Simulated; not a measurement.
Geometry (Å), basis def2-TZVP:
```xyz
3

C     -0.02427     0.04099     0.39174
N      1.06427     0.01390    -0.16302
H     -1.08235     0.00691    -0.20705
```

Output of a run of the program:

```
WARN dft: RAYON_NUM_THREADS=1 ignored (pool sized by the plan → 1); use --threads N
Functional definition: B3LYP
integrals: 0.01 GiB planned
379 factors; their error is unknown
mean field: 0.15 GiB planned
mean field evaluation 1: about -2541.8566 eV, gradient 6.2e0 eV
mean field evaluation 2: about -2541.6902 eV, gradient 9.1e0 eV
mean field evaluation 4: about -2542.0618 eV, gradient 1.1e0 eV
mean field evaluation 8: about -2542.0723 eV, gradient 2.1e-2 eV
mean field evaluation 16: about -2542.0723 eV, gradient 7.5e-5 eV
mean field -2542.07229575 eV, -93.4194337903 hartree, gradient 7.5e-5 eV, S^2 0.756352; 0 other end points of the search recorded, 0 dependent functions left out
the calculation of the forces begins
reference -2542.07247407 eV, -93.4194403433 hartree; 8, 7 occupied and 60, 61 virtual orbitals, 379 factors
relax step   1: F+E_penalty+E_count = -2542.11216719 eV  Δ(F+E_penalty+E_count) = +0.000e0 eV  max|allowed force component| = 9.713e-1 eV/Å  Δτ_max = 0.0000 Å  (31 SCF iters, accepted)
these checks for a lower state are left out or cut short: starts, cluster_reference, orbital_swaps, neighbouring_geometries, increment
integrals: 0.01 GiB planned
379 factors; their error is unknown
mean field: 0.15 GiB planned
mean field -2542.08210730 eV, -93.4197943581 hartree, gradient 1.5e-5 eV, S^2 0.756114; 0 other end points of the search recorded, 0 dependent functions left out
the calculation of the forces begins
reference -2542.08228479 eV, -93.4198008809 hartree; 8, 7 occupied and 60, 61 virtual orbitals, 379 factors
relax step   2: F+E_penalty+E_count = -2542.12199148 eV  Δ(F+E_penalty+E_count) = -9.824e-3 eV  max|allowed force component| = 1.447e-1 eV/Å  Δτ_max = 0.0134 Å  (36 SCF iters, accepted)
these checks for a lower state are left out or cut short: starts, cluster_reference, orbital_swaps, neighbouring_geometries, increment
integrals: 0.01 GiB planned
379 factors; their error is unknown
mean field: 0.15 GiB planned
mean field evaluation 32: about -2542.0831 eV, gradient 1.5e-5 eV
mean field -2542.08307485 eV, -93.4198299149 hartree, gradient 1.5e-5 eV, S^2 0.755997; 0 other end points of the search recorded, 0 dependent functions left out
the calculation of the forces begins
reference -2542.08325187 eV, -93.4198364203 hartree; 8, 7 occupied and 60, 61 virtual orbitals, 379 factors
relax step   3: F+E_penalty+E_count = -2542.12295494 eV  Δ(F+E_penalty+E_count) = -9.635e-4 eV  max|allowed force component| = 1.046e-1 eV/Å  Δτ_max = 0.0063 Å  (36 SCF iters, accepted)
these checks for a lower state are left out or cut short: starts, cluster_reference, orbital_swaps, neighbouring_geometries, increment
integrals: 0.01 GiB planned
379 factors; their error is unknown
mean field: 0.15 GiB planned
mean field -2542.08325996 eV, -93.4198367176 hartree, gradient 1.4e-5 eV, S^2 0.755946; 0 other end points of the search recorded, 0 dependent functions left out
the calculation of the forces begins
reference -2542.08343674 eV, -93.4198432140 hartree; 8, 7 occupied and 60, 61 virtual orbitals, 379 factors
relax step   4: F+E_penalty+E_count = -2542.12313537 eV  Δ(F+E_penalty+E_count) = -1.804e-4 eV  max|allowed force component| = 2.763e-2 eV/Å  Δτ_max = 0.0029 Å  (37 SCF iters, accepted)
these checks for a lower state are left out or cut short: starts, cluster_reference, orbital_swaps, neighbouring_geometries, increment
integrals: 0.01 GiB planned
379 factors; their error is unknown
mean field: 0.15 GiB planned
mean field -2542.08326415 eV, -93.4198368716 hartree, gradient 1.4e-5 eV, S^2 0.755953; 0 other end points of the search recorded, 0 dependent functions left out
the calculation of the forces begins
reference -2542.08344090 eV, -93.4198433669 hartree; 8, 7 occupied and 60, 61 virtual orbitals, 379 factors
relax step   5: F+E_penalty+E_count = -2542.12314008 eV  Δ(F+E_penalty+E_count) = -4.708e-6 eV  max|allowed force component| = 7.095e-3 eV/Å  Δτ_max = 0.0007 Å  (29 SCF iters, accepted)
these checks for a lower state are left out or cut short: starts, cluster_reference, orbital_swaps, neighbouring_geometries, increment
integrals: 0.01 GiB planned
379 factors; their error is unknown
mean field: 0.15 GiB planned
mean field -2542.08326714 eV, -93.4198369813 hartree, gradient 1.2e-5 eV, S^2 0.755948; 0 other end points of the search recorded, 0 dependent functions left out
the calculation of the forces begins
reference -2542.08344389 eV, -93.4198434769 hartree; 8, 7 occupied and 60, 61 virtual orbitals, 379 factors
relax step   6: F+E_penalty+E_count = -2542.12314225 eV  Δ(F+E_penalty+E_count) = -2.169e-6 eV  max|allowed force component| = 3.890e-5 eV/Å  Δτ_max = 0.0004 Å  (28 SCF iters, accepted)
integrals: 0.01 GiB planned
379 factors; their error is unknown
mean field: 0.15 GiB planned
mean field evaluation 64: about -2542.0833 eV, gradient 2.1e-2 eV
mean field -2542.08326714 eV, -93.4198369813 hartree, gradient 1.2e-5 eV, S^2 0.755948; 1 other end points of the search recorded, 0 dependent functions left out
the calculation of the forces begins
reference -2542.08344389 eV, -93.4198434769 hartree; 8, 7 occupied and 60, 61 virtual orbitals, 379 factors
Total energy: -2542.12331900 eV, -93.4213088604 hartree
Atom 0 at    -0.029334     0.040957     0.391388 Å, force    -0.000009    -0.000002    -0.000039 eV/Å
Atom 1 at     1.046751     0.013771    -0.164715 Å, force     0.000030     0.000001     0.000017 eV/Å
Atom 2 at    -1.059764     0.007063    -0.205007 Å, force    -0.000021     0.000001     0.000022 eV/Å
Dipole moment:    -0.058410    -0.005001    -0.091832 e Å
```

Question: Write an input that produces this run.

Answer: Several could match; the one computed here: 
Input:
```yaml
crystal:
  periodic: [false, false, false]
  atoms:
    - {symbol: C, position_ang: [-0.02427087, 0.04098601, 0.39173549]}
    - {symbol: N, position_ang: [1.06427211, 0.01389869, -0.16302140]}
    - {symbol: H, position_ang: [-1.08234777, 0.00690592, -0.20704738]}
basis:
  gaussian:
    orbitals: def2-TZVP
hamiltonian:
  xc: b3lyp
  dispersion: d3bj
total_charge: -1
magnetization: {spin_polarized: true, initial_magnetization: 1}
relax: {f_tol: 0.002, max_steps: 150}
```
